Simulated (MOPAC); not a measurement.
# C3H7 (methylethyl): RM1, part 2 of 2

MOPAC 23.2.5. The steps go on from the part before.

## (3) The singlet cation: the energy at RM1

The input, job.mop:

```
CHARGE=1 1SCF DISP RM1 AUX(PRECISION=6) THREADS=1
RM1 energy

C     -0.660792 +1     0.774322 +1    -0.766335 +1
C      0.421278 +1    -0.156233 +1    -0.420139 +1
C      0.471105 +1    -0.726382 +1     0.931881 +1
H     -1.651076 +1     0.308933 +1    -0.644206 +1
H     -0.601271 +1     1.132674 +1    -1.804562 +1
H     -0.650234 +1     1.666810 +1    -0.119081 +1
H      1.174198 +1    -0.422700 +1    -1.157486 +1
H     -0.470481 +1    -1.226892 +1     1.201211 +1
H      1.274165 +1    -1.469094 +1     1.055475 +1
H      0.642166 +1     0.055207 +1     1.691436 +1
```

Run with:

```bash
$ mopac job.mop
```

job.out:

```text
MOPAC v23.2.5
RM1 CALCULATION RESULTS

 *  RM1        - The RM1 Hamiltonian to be used
 *
 *
 *
 *                 CHARGE ON SYSTEM = +1
 *
 *
 *
 *  1SCF       - DO 1 SCF AND THEN STOP
 *  THREADS=1  - MULTI-THREADING NOT USED
 *  AUX        - OUTPUT AUXILIARY INFORMATION
 *  DISP       - PRINT DISPERSION AND HYDROGEN BOND ENERGIES
CHARGE=1 1SCF DISP RM1 AUX(PRECISION=6) THREADS=1
 RM1 energy

   ATOM   CHEMICAL          X               Y               Z
  NUMBER   SYMBOL      (ANGSTROMS)     (ANGSTROMS)     (ANGSTROMS)

     1       C         -0.66079200  *   0.77432200  *  -0.76633500  *
     2       C          0.42127800  *  -0.15623300  *  -0.42013900  *
     3       C          0.47110500  *  -0.72638200  *   0.93188100  *
     4       H         -1.65107600  *   0.30893300  *  -0.64420600  *
     5       H         -0.60127100  *   1.13267400  *  -1.80456200  *
     6       H         -0.65023400  *   1.66681000  *  -0.11908100  *
     7       H          1.17419800  *  -0.42270000  *  -1.15748600  *
     8       H         -0.47048100  *  -1.22689200  *   1.20121100  *
     9       H          1.27416500  *  -1.46909400  *   1.05547500  *
    10       H          0.64216600  *   0.05520700  *   1.69143600  *

          CARTESIAN COORDINATES

    NO.       ATOM           X           Y           Z

     1         C         -0.6608      0.7743     -0.7663
     2         C          0.4213     -0.1562     -0.4201
     3         C          0.4711     -0.7264      0.9319
     4         H         -1.6511      0.3089     -0.6442
     5         H         -0.6013      1.1327     -1.8046
     6         H         -0.6502      1.6668     -0.1191
     7         H          1.1742     -0.4227     -1.1575
     8         H         -0.4705     -1.2269      1.2012
     9         H          1.2742     -1.4691      1.0555
    10         H          0.6422      0.0552      1.6914

           Empirical Formula: C3 H7  =    10 atoms

      MOLECULAR POINT GROUP   :   C2v

      RHF CALCULATION, NO. OF DOUBLY OCCUPIED LEVELS = 9

 -------------------------------------------------------------------------------
 CHARGE=1 1SCF DISP RM1 AUX(PRECISION=6) THREADS=1
 RM1 energy

     1SCF WAS SPECIFIED, SO BFGS WAS NOT USED
     SCF FIELD WAS ACHIEVED

                              RM1 CALCULATION

          FINAL HEAT OF FORMATION =        190.65010 KCAL/MOL =     797.68002 KJ/MOL

          TOTAL ENERGY            =     -10771.72883 KCAL/MOL = ELECTRONIC ENERGY + CORE-CORE REPULSION
          ENERGY OF ATOMS         =      10962.37893 KCAL/MOL
                              SUM =        190.65010 KCAL/MOL
          DISPERSION ENERGY       =          0.00000 KCAL/MOL
                              SUM =        190.65010 KCAL/MOL = FINAL HEAT OF FORMATION

          TOTAL ENERGY            =       -467.10637 EV
          ELECTRONIC ENERGY       =      -1509.75223 EV
          CORE-CORE REPULSION     =       1042.64586 EV
          COSMO AREA              =         94.09 SQUARE ANGSTROMS
          COSMO VOLUME            =         76.88 CUBIC ANGSTROMS

          IONIZATION POTENTIAL    =         18.502746 EV
          HOMO LUMO ENERGIES (EV) =        -18.503 -7.514
          NO. OF FILLED LEVELS    =          9
          MOLECULAR WEIGHT        =         43.0883         POINT GROUP:  C2v

          MOLECULAR DIMENSIONS (Angstroms)

            Atom       Atom       Distance
            H     9    H     5     4.29724
            H     8    H     7     2.66877
            H    10    H     4     1.74391

          SCF CALCULATIONS        =          1

          WALL-CLOCK TIME         =      0.008 SECONDS
          COMPUTATION TIME        =      0.008 SECONDS

   ATOM   CHEMICAL          X               Y               Z
  NUMBER   SYMBOL      (ANGSTROMS)     (ANGSTROMS)     (ANGSTROMS)

     1       C         -0.66079200  *   0.77432200  *  -0.76633500  *
     2       C          0.42127800  *  -0.15623300  *  -0.42013900  *
     3       C          0.47110500  *  -0.72638200  *   0.93188100  *
     4       H         -1.65107600  *   0.30893300  *  -0.64420600  *
     5       H         -0.60127100  *   1.13267400  *  -1.80456200  *
     6       H         -0.65023400  *   1.66681000  *  -0.11908100  *
     7       H          1.17419800  *  -0.42270000  *  -1.15748600  *
     8       H         -0.47048100  *  -1.22689200  *   1.20121100  *
     9       H          1.27416500  *  -1.46909400  *   1.05547500  *
    10       H          0.64216600  *   0.05520700  *   1.69143600  *

                             CARTESIAN COORDINATES

   1    C       -0.660792000     0.774322000    -0.766335000
   2    C        0.421278000    -0.156233000    -0.420139000
   3    C        0.471105000    -0.726382000     0.931881000
   4    H       -1.651076000     0.308933000    -0.644206000
   5    H       -0.601271000     1.132674000    -1.804562000
   6    H       -0.650234000     1.666810000    -0.119081000
   7    H        1.174198000    -0.422700000    -1.157486000
   8    H       -0.470481000    -1.226892000     1.201211000
   9    H        1.274165000    -1.469094000     1.055475000
  10    H        0.642166000     0.055207000     1.691436000

           Empirical Formula: C3 H7  =    10 atoms

      MOLECULAR POINT GROUP   :   C2v

                  EIGENVALUES
 -40.50632 -33.72304 -27.28730 -22.11883 -20.82107 -20.67117 -18.92318 -18.66090
 -18.50275  -7.51424  -2.92767  -2.52605  -2.32579  -1.62565  -1.50180  -1.33516
  -1.19499  -0.47933  -0.41667

              NET ATOMIC CHARGES AND DIPOLE CONTRIBUTIONS

  ATOM NO.   TYPE          CHARGE      No. of ELECS.   s-Pop       p-Pop
    1          C          -0.375275        4.3753     1.17122     3.20405
    2          C           0.478250        3.5217     1.27375     2.24800
    3          C          -0.375995        4.3760     1.17118     3.20482
    4          H           0.198159        0.8018     0.80184
    5          H           0.165264        0.8347     0.83474
    6          H           0.198793        0.8012     0.80121
    7          H           0.148162        0.8518     0.85184
    8          H           0.194504        0.8055     0.80550
    9          H           0.165861        0.8341     0.83414
   10          H           0.202278        0.7977     0.79772
 DIPOLE           X         Y         Z       TOTAL
 POINT-CHG.     0.395    -0.082    -0.327     0.520
 HYBRID        -0.008     0.009     0.016     0.020
 SUM            0.387    -0.073    -0.312     0.503

          ATOMIC ORBITAL ELECTRON POPULATIONS

     Atom    s        px        py        pz
    1  C   1.17122   1.02185   1.04054   1.14166
    2  C   1.27375   0.76820   0.55688   0.92292
    3  C   1.17118   1.14289   1.09690   0.96502
    4  H   0.80184
    5  H   0.83474
    6  H   0.80121
    7  H   0.85184
    8  H   0.80550
    9  H   0.83414
   10  H   0.79772

 *                    *
 * JOB ENDED NORMALLY *
 *                    *

 TOTAL JOB TIME:             0.01 SECONDS

 == MOPAC DONE ==
```

Run time: 0.02 s. Hardware: 1 thread of Arm Neoverse V1, shared host.

## (4) Summary of results

What follows sums up all 2 parts.

At RM1:

| quantity | value |
| --- | --- |
| run 2, RM1: heat of formation | 3.8 kcal/mol |
| run 2, RM1: lowest harmonic wavenumber | 157i cm⁻¹ (imaginary) |
| run 2, RM1: highest harmonic wavenumber | 3109 cm⁻¹ |
| singlet cation: total energy | -17.16584 Eh |
| singlet cation: HOMO energy | -18.50 eV |
| singlet cation: LUMO energy | -7.51 eV |
| singlet cation: HOMO–LUMO gap | 10.99 eV |
| singlet cation: heat of formation | 190.7 kcal/mol |
| vertical ionisation energy (to the singlet cation) | 8.101 eV |

**Reading.** Removing an electron at fixed nuclei costs 8.10 eV (187 kcal/mol). 
